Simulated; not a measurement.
Job for the program: R-CCSD(T)/aug-cc-pVDZ on CH3F (SMILES CF).

Input:
```yaml
crystal:
  periodic: [false, false, false]
  atoms:
    - {symbol: C, position_ang: [0.61175992, 0.30547123, 4.16412767]}
    - {symbol: F, position_ang: [-0.68194591, 0.68912258, 3.80351735]}
    - {symbol: H, position_ang: [0.54709909, -0.60190499, 4.76549193]}
    - {symbol: H, position_ang: [1.18362677, 0.12354050, 3.25556873]}
    - {symbol: H, position_ang: [1.06068152, 1.11136812, 4.74563350]}
basis:
  gaussian:
    orbitals: aug-cc-pVDZ
magnetization: {spin_polarized: false}
correlation: {method: ccsd_t, electrons: outside_noble_gas}
scf: {lower_state_search: off}
```

Output:

```
WARN dft: RAYON_NUM_THREADS=2 ignored (pool sized by the plan → 2); use --threads N
Functional definition: HF
these checks for a lower state are left out or cut short: stability, starts, cluster_reference, orbital_swaps, neighbouring_geometries, increment
integrals: 0.05 GiB planned
698 factors; integrals over basis functions are off by at most 7.1e-4 eV
mean field: 0.11 GiB planned
mean field evaluation 1: about -3783.0048 eV, gradient 2.1e1 eV
mean field evaluation 2: about -3783.0052 eV, gradient 2.1e1 eV
mean field evaluation 4: about -3783.9274 eV, gradient 2.4e0 eV
mean field evaluation 8: about -3783.9415 eV, gradient 3.3e-5 eV
mean field -3783.94146627 eV, -139.0572840379 hartree, gradient 1.3e-6 eV, S^2 0.000000; 0 other end points of the search recorded, 0 dependent functions left out
2 core orbitals not correlated
reference -3783.94146627 eV, -139.0572840379 hartree; 7, 7 occupied and 64, 64 virtual orbitals, 698 factors
second order -9.78674704 eV of doubles, -0.00000000 eV of singles
coupled cluster: 0.18 GiB planned
cycle   1  -10.04671582 eV  change   -2.6e-1 eV  update   7.1e-2
cycle   2  -10.28229574 eV  change   -2.4e-1 eV  update   2.0e-2
cycle   3  -10.34608014 eV  change   -6.4e-2 eV  update   9.5e-3
cycle   4  -10.34376596 eV  change    2.3e-3 eV  update   1.6e-3
cycle   5  -10.34326495 eV  change    5.0e-4 eV  update   5.8e-4
cycle   6  -10.34353168 eV  change   -2.7e-4 eV  update   1.6e-4
cycle   7  -10.34353715 eV  change   -5.5e-6 eV  update   4.8e-5
cycle   8  -10.34351946 eV  change    1.8e-5 eV  update   1.6e-5
cycle   9  -10.34352177 eV  change   -2.3e-6 eV  update   4.9e-6
perturbative correction -0.25289664 eV, -0.0092937802 hartree
Total energy: -3794.53788468 eV, -139.4466952319 hartree
Checks for a lower state left out: stability, starts, cluster_reference, orbital_swaps, neighbouring_geometries, increment
```

The run converged.

Cost: very roughly 2.0 core-seconds.
